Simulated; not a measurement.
Species: SiNH₂F₃, net charge 0, singlet state. SMILES: N[Si](F)(F)F
Geometry: optimised at B3LYP-D3(BJ)/def2-TZVP.

Wanted: enthalpy of formation at 298 K, in kcal/mol. Terms: non-relativistic; spin-orbit terms left out; valence correlation only; dispersion terms only where a functional's name holds one; UHF or UKS for open shells. Basis-set limits of correlation are two-point, X^-3; Hartree-Fock from the larger set. Ab initio and DFT rows: single points at B3LYP-D3(BJ) geometries, with unscaled harmonic terms from B3LYP/6-31G* at its own minima, enthalpies of formation by atomisation with measured atoms.

```json
[
 {"species": "N[Si](F)(F)F", "coefficient": "+1", "E at B3LYP/STO-3G, Eh": "-636.57368", "E at PBE/def2-TZVPD, Eh": "-644.90119", "H(298 K) - E, kcal/mol": "26.74"},
 {"species": "F atom", "coefficient": "-3", "E at B3LYP/STO-3G, Eh": "-98.26898", "E at PBE/def2-TZVPD, Eh": "-99.67049", "H(298 K) - E, kcal/mol": "-"},
 {"species": "H atom", "coefficient": "-2", "E at B3LYP/STO-3G, Eh": "-0.46753", "E at PBE/def2-TZVPD, Eh": "-0.49962", "H(298 K) - E, kcal/mol": "-"},
 {"species": "N atom", "coefficient": "-1", "E at B3LYP/STO-3G, Eh": "-53.88620", "E at PBE/def2-TZVPD, Eh": "-54.53224", "H(298 K) - E, kcal/mol": "-"},
 {"species": "Si atom", "coefficient": "-1", "E at B3LYP/STO-3G, Eh": "-285.94209", "E at PBE/def2-TZVPD, Eh": "-289.22297", "H(298 K) - E, kcal/mol": "-"}
]
```

The atoms take no thermal term, since their enthalpies of formation at 0 K are used: the result is the sum of coefficient times E, plus the molecule's thermal term, plus number times (enthalpy of formation minus H(298) - H(0)) over the atoms. Measured values of the atoms (G2/97 table in ASE), kcal/mol:

```json
[
 {"atom": "F", "number": "3", "enthalpy of formation of the gas at 0 K": "18.47", "H(298) - H(0) of the element's standard state": "1.05"},
 {"atom": "H", "number": "2", "enthalpy of formation of the gas at 0 K": "51.63", "H(298) - H(0) of the element's standard state": "1.01"},
 {"atom": "N", "number": "1", "enthalpy of formation of the gas at 0 K": "112.53", "H(298) - H(0) of the element's standard state": "1.04"},
 {"atom": "Si", "number": "1", "enthalpy of formation of the gas at 0 K": "106.60", "H(298) - H(0) of the element's standard state": "0.76"}
]
```

Coupled cluster is a level with limits of its own, used here on species with T1 under 0.025 (0.045 for open shells) and stable references: CCSD(T)/CBS(aug-cc-pV(T+d)Z,aug-cc-pV(Q+d)Z). Value to compare with, CCSD(T)/CBS(aug-cc-pV(T+d)Z,aug-cc-pV(Q+d)Z): -318.6 kcal/mol. 1 Eh = 627.5095 kcal/mol.

Task: Work the quantity out at each level, and compare with CCSD(T)/CBS(aug-cc-pV(T+d)Z,aug-cc-pV(Q+d)Z).

Result: 
- B3LYP/STO-3G: the sum of coefficient times E is -1.00339 Eh, or -629.64 kcal/mol; the thermal terms add 26.74; the atoms' measured terms add 370.83. Result: -232.1 kcal/mol. Its difference against CCSD(T)/CBS(aug-cc-pV(T+d)Z,aug-cc-pV(Q+d)Z) is 86.5 kcal/mol.
- PBE/def2-TZVPD: the sum of coefficient times E is -1.13527 Eh, or -712.39 kcal/mol; the thermal terms add 26.74; the atoms' measured terms add 370.83. Result: -314.8 kcal/mol. Its difference against CCSD(T)/CBS(aug-cc-pV(T+d)Z,aug-cc-pV(Q+d)Z) is 3.8 kcal/mol.
